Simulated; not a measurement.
Input file for the program: U-CCSD(T)/6-31G on H3Si (SMILES [SiH3]), 2S+1 = 2, a point of a bond scan (R = 2.595 Å).

Input:
```yaml
crystal:
  periodic: [false, false, false]
  atoms:
    - {symbol: Si, position_ang: [-0.00039066, 0.00003853, 0.08029000]}
    - {symbol: H, position_ang: [-1.00480145, 2.25424779, -0.72190692]}
    - {symbol: H, position_ang: [1.40562591, -0.14536868, -0.36778657]}
    - {symbol: H, position_ang: [-0.82581695, -1.14332879, -0.37816514]}
basis:
  gaussian:
    orbitals: 6-31G
magnetization: {spin_polarized: true, initial_magnetization: 1}
correlation: {method: ccsd_t, electrons: outside_noble_gas}
scf: {omitted_lower_state_checks: [cluster_reference]}
```

The log:

```
WARN dft: RAYON_NUM_THREADS=1 ignored (pool sized by the plan → 1); use --threads N
Functional definition: HF
these checks for a lower state are left out or cut short: cluster_reference
integrals: 0.00 GiB planned
236 factors; integrals over basis functions are off by at most 1.9e-4 eV
mean field: 0.04 GiB planned
mean field evaluation 1: about -7902.9710 eV, gradient 5.9e0 eV
mean field evaluation 2: about -7902.9708 eV, gradient 5.9e0 eV
mean field evaluation 4: about -7903.6591 eV, gradient 1.7e0 eV
mean field evaluation 8: about -7904.1739 eV, gradient 1.2e0 eV
mean field evaluation 16: about -7899.7228 eV, gradient 1.2e1 eV
mean field evaluation 32: about -7904.2343 eV, gradient 5.6e-5 eV
mean field -7904.23426904 eV, -290.4752517050 hartree, gradient 1.2e-6 eV, S^2 1.483915; 3 other end points of the search recorded, 0 dependent functions left out
5 core orbitals not correlated
reference -7904.23426904 eV, -290.4752517050 hartree; 4, 3 occupied and 10, 11 virtual orbitals, 236 factors
second order -1.03521889 eV of doubles, -0.00000000 eV of singles
coupled cluster: 0.04 GiB planned
cycle   1  -1.33713654 eV  change   -3.0e-1 eV  update   5.6e-2
cycle   2  -1.52269658 eV  change   -1.9e-1 eV  update   3.7e-2
cycle   3  -1.60030229 eV  change   -7.8e-2 eV  update   3.0e-2
cycle   4  -1.80157605 eV  change   -2.0e-1 eV  update   2.5e-2
cycle   5  -1.87447985 eV  change   -7.3e-2 eV  update   1.5e-2
cycle   6  -1.93678536 eV  change   -6.2e-2 eV  update   7.9e-3
cycle   7  -1.94587718 eV  change   -9.1e-3 eV  update   3.1e-3
cycle   8  -1.94155012 eV  change    4.3e-3 eV  update   1.5e-3
cycle   9  -1.94491405 eV  change   -3.4e-3 eV  update   9.6e-4
cycle  10  -1.94419347 eV  change    7.2e-4 eV  update   5.2e-4
cycle  11  -1.94541618 eV  change   -1.2e-3 eV  update   3.2e-4
cycle  12  -1.94521838 eV  change    2.0e-4 eV  update   2.3e-4
cycle  13  -1.94503669 eV  change    1.8e-4 eV  update   1.6e-4
cycle  14  -1.94516913 eV  change   -1.3e-4 eV  update   9.5e-5
cycle  15  -1.94523279 eV  change   -6.4e-5 eV  update   5.8e-5
cycle  16  -1.94526875 eV  change   -3.6e-5 eV  update   4.4e-5
cycle  17  -1.94527316 eV  change   -4.4e-6 eV  update   3.4e-5
cycle  18  -1.94526914 eV  change    4.0e-6 eV  update   2.3e-5
cycle  19  -1.94525703 eV  change    1.2e-5 eV  update   1.3e-5
cycle  20  -1.94522190 eV  change    3.5e-5 eV  update   6.9e-6
cycle  21  -1.94520342 eV  change    1.8e-5 eV  update   3.8e-6
cycle  22  -1.94519533 eV  change    8.1e-6 eV  update   2.0e-6
cycle  23  -1.94519302 eV  change    2.3e-6 eV  update   9.5e-7
coupled cluster: 0.04 GiB planned
perturbative correction -0.06552466 eV, -0.0024079867 hartree
Total energy: -7906.24498672 eV, -290.5491442168 hartree
Checks for a lower state left out: cluster_reference
```

The run converged. Its determinant has ⟨S²⟩ = 1.48, a mixture of spin states.

Cost: roughly 0.7 core-seconds.
